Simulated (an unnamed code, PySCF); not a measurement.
Wanted: the gas-phase enthalpy of formation of [SiH3]c1ccc[nH]1 [1H-pyrrol-2-ylsilane] at 298 K. Reaction (SMILES): [SiH3]c1ccc[nH]1 [1H-pyrrol-2-ylsilane] + 5 C (CH4) + N (NH3) → 2 C=C (C2H4) [ethene] + CC (C2H6) + 2 CN (CH5N) + C[SiH3] [methylsilane]; bond separation energy.

Each molecule is optimised on its own at B3LYP-D3(BJ)/def2-TZVP (unnamed code). Cores are frozen in the correlated levels unless marked. Open shells are spin-unrestricted. No spin-orbit coupling. No relativistic terms. CBS(X,Y): correlation extrapolated as X^-3; Hartree-Fock from the larger set. [CCSD(T)-MP2]/basis is that difference in the basis named. Thermal terms are rigid-rotor harmonic-oscillator values from B3LYP-D3(BJ) frequencies (unnamed code or PySCF) at 298.15 K and 1 atm. 1 Eh = 627.5095 kcal/mol. PBE is always shown; the other two functionals were drawn at random. The atomisation route leaves out scalar relativity and anharmonic zero-point terms, the atoms' spin-orbit terms, and in the frozen-core level the core correlation. Atomic data: G2/97 table in ASE, which holds older values for B and Si.

Tabulated enthalpies of formation of the partners: C (CH4) -17.8 kcal/mol, ATcT 1.112; C=C (C2H4) 12.6 kcal/mol, ATcT 1.112; CC (C2H6) -20.0 kcal/mol, ATcT 1.112; CN (CH5N) -5.0 kcal/mol, ATcT 1.112; C[SiH3] -7.0 kcal/mol, G2/97 table; N (NH3) -10.9 kcal/mol, ATcT 1.112. G2/97 and CRC values are older and not checked against later work.

| level | computed ΔH of the reaction (kcal/mol) | ΔHf by atomisation and measured atoms (kcal/mol) |
|---|---|---|
| PBE/def2-TZVPD (unnamed code) | 58.4 | 0.8 |
| PBE0-D4/def2-TZVPD (unnamed code + dftd4) | 58.3 | 17.8 |
| wB97M-V/def2-TZVPD (unnamed code) | 54.5 | 28.1 |
| RI-MP2/CBS(cc-pV(T+d)Z,cc-pV(Q+d)Z)+[CCSD(T)-MP2]/cc-pV(T+d)Z (unnamed code) | 54.3 | 34.2 |

Problem. Derive ΔHf from the reaction at each level, and compare how far the levels part by the two routes.

Solution. 
The partners sum to 88.1 kcal/mol (products minus other reactants), so ΔHf = (88.1 - ΔH):
- PBE/def2-TZVPD: 29.7
- PBE0-D4/def2-TZVPD: 29.8
- wB97M-V/def2-TZVPD: 33.6
- RI-MP2/CBS(cc-pV(T+d)Z,cc-pV(Q+d)Z)+[CCSD(T)-MP2]/cc-pV(T+d)Z: 33.8
All levels span 4.1 kcal/mol by the reaction and 33.4 by atomisation; without PBE they span 4.0 and 16.4. The target has no sound value in the tables used.
